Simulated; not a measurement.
Compare A (`CC1(F)CO1`) with its isomer B (`FC1COC1`).

Gas-phase electronic energies from the program, PBE0-D4/def2-TZVP geometries. CCSD(T)/CBS adds triple-zeta CCSD(T) − MP2 to the extrapolated MP2 energy (def2 sets, frozen cores). Functionals use def2-TZVPP.

(1) Which isomer does CCSD(T)/CBS put lower? Give the gap. (Estimate.)

(2) Give E(B) − E(A) in kcal/mol with MP2/def2-TZVPP, ωB97M-V, r2SCAN-D4, PBE-D4, CCSD(T)/def2-TZVPP, PBE0-D4, B2PLYP. (An estimate is asked.)

Largest T1 diagnostic: 0.011.

## Answers

(1) The calculation gave: A, by 9.0 kcal/mol.

(2) The program gave: MP2/def2-TZVPP 10.6, ωB97M-V 9.2, r2SCAN-D4 11.9, PBE-D4 10.4, CCSD(T)/def2-TZVPP 9.0, PBE0-D4 9.5, B2PLYP 9.7. None reverses the order clearly.

From PBE to PBE0 (25 % exact exchange), in def2-TZVPP and without D4, E(B) − E(A) moves by −1.0 kcal/mol. In def2-TZVPP, CCSD(T) changes the Hartree–Fock value by +1.6 kcal/mol (the triples alone add +0.5 kcal/mol) and MP2 changes it by +3.2 kcal/mol.

Wall-clock times of runs on species here (10 atoms): PBE-D4/def2-TZVPP single point (2 runs), 1.5 to 1.9 s each; PBE0-D4/def2-TZVP vibrational analysis, 97 s. They ran on 4 threads of Arm Neoverse V1 or Arm Neoverse V2. The hosts were shared, so the times are rough. The program was a development build.
